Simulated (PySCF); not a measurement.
Molfile (atoms numbered from 1):
```
C5H7N
     RDKit          3D

 13 13  0  0  0  0  0  0  0  0999 V2000
    3.2680    0.3372    0.3714 N   0  0  0  0  0  0  0  0  0  0  0  0
    2.2251    0.3917   -0.1269 C   0  0  0  0  0  0  0  0  0  0  0  0
    0.9034    0.4460   -0.7456 C   0  0  0  0  0  0  0  0  0  0  0  0
   -0.0773   -0.5236   -0.1235 C   0  0  0  0  0  0  0  0  0  0  0  0
   -1.5456   -0.2301   -0.1898 C   0  0  0  0  0  0  0  0  0  0  0  0
   -0.8196   -0.1426    1.1204 C   0  0  0  0  0  0  0  0  0  0  0  0
    1.0208    0.2445   -1.8237 H   0  0  0  0  0  0  0  0  0  0  0  0
    0.5269    1.4786   -0.6589 H   0  0  0  0  0  0  0  0  0  0  0  0
    0.2208   -1.5731   -0.2123 H   0  0  0  0  0  0  0  0  0  0  0  0
   -2.2302   -1.0656   -0.3551 H   0  0  0  0  0  0  0  0  0  0  0  0
   -1.8589    0.7032   -0.6669 H   0  0  0  0  0  0  0  0  0  0  0  0
   -0.6347    0.8504    1.5403 H   0  0  0  0  0  0  0  0  0  0  0  0
   -0.9986   -0.9165    1.8706 H   0  0  0  0  0  0  0  0  0  0  0  0
  1  2  3  0
  2  3  1  0
  3  4  1  0
  4  5  1  0
  5  6  1  0
  6  4  1  0
  3  7  1  0
  3  8  1  0
  4  9  1  0
  5 10  1  0
  5 11  1  0
  6 12  1  0
  6 13  1  0
M  END
```

Geometry: PBE0-D3(BJ)/def2-SVP; GIAO shifts from PySCF 2.14.0 with density-fitted response routines, gas phase, non-relativistic, averaged over equivalent atoms.

At PBE0/pcSseg-1 (137 basis functions, 8.4 s wall time on 1 thread of an Intel Xeon 6975P-C, shared host):
```tsv
atoms	δ (ppm)
N1	303.9
C2	123.7
C3	23.7
C4	9.5
C5/C6	6.8
H7/H8	1.80
H9	0.83
H10/H13	0.66
H11/H12	0.17
```

δ = σ(ref) − σ, references computed at the same level: NH3 for ¹⁵N (σ = 265.67 ppm); ¹³C (σ = 184.41 ppm), ¹H (σ = 31.27 ppm) vs TMS.

Q: Predict the values at wB97X-D/pcSseg-2 on the same geometry.

A: 
```json
{"atoms": "N1", "δ at wB97X-D/pcSseg-2": "297.4", "change": "-6.5"}
{"atoms": "C2", "δ at wB97X-D/pcSseg-2": "128.1", "change": "+4.4"}
{"atoms": "C3", "δ at wB97X-D/pcSseg-2": "24.7", "change": "+1.0"}
{"atoms": "C4", "δ at wB97X-D/pcSseg-2": "10.9", "change": "+1.4"}
{"atoms": "C5/C6", "δ at wB97X-D/pcSseg-2": "7.1", "change": "+0.3"}
{"atoms": "H7/H8", "δ at wB97X-D/pcSseg-2": "1.90", "change": "+0.10"}
{"atoms": "H9", "δ at wB97X-D/pcSseg-2": "0.94", "change": "+0.11"}
{"atoms": "H10/H13", "δ at wB97X-D/pcSseg-2": "0.66", "change": "+0.00"}
{"atoms": "H11/H12", "δ at wB97X-D/pcSseg-2": "0.22", "change": "+0.05"}
```

Chemical shifts δ = σref − σ; NH3 for ¹⁵N (σref 260.06); ¹³C (σref 184.42) and ¹H (σref 31.36) vs TMS, all at this level.

The largest change is at N1 (nitrile nitrogen). Cost: 314 basis functions, 39 s wall time on 1 thread of an Intel Xeon 6975P-C, shared host. The order of the carbon signals is the same at both levels.

Experimental scales use liquid or dissolved standards, which lie at an offset from isolated NH3 (liquid NH3: subtract about 20 ppm). Unscaled 15N shifts of sp2 nitrogen come out 20 to 40 ppm too high even then.
